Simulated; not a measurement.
Input:

Input:
```yaml
crystal:
  periodic: [false, false, false]
  atoms:
    - {symbol: O, position_ang: [0.71192874, 1.67889246, -0.14835691]}
    - {symbol: C, position_ang: [0.35429790, 0.52959266, -0.04536439]}
    - {symbol: N, position_ang: [1.23742696, -0.49324408, 0.06999034]}
    - {symbol: C, position_ang: [-1.09311170, 0.08591397, -0.03129745]}
    - {symbol: H, position_ang: [0.94270414, -1.44874834, 0.15669215]}
    - {symbol: H, position_ang: [-1.73674970, 0.95418531, -0.13238848]}
    - {symbol: H, position_ang: [-1.27992360, -0.59953895, -0.85488605]}
    - {symbol: H, position_ang: [-1.31684126, -0.42102641, 0.90462491]}
    - {symbol: H, position_ang: [2.22222201, -0.28799017, 0.07047091]}
basis:
  gaussian:
    orbitals: def2-TZVP
hamiltonian:
  xc: b3lyp
  dispersion: d3bj
relax: {f_tol: 0.002, max_steps: 150}
```

Question: What final total energy does it print?

Answer: -209.31807 Eh (B3LYP-D3(BJ)/def2-TZVP). The basis has 154 functions.
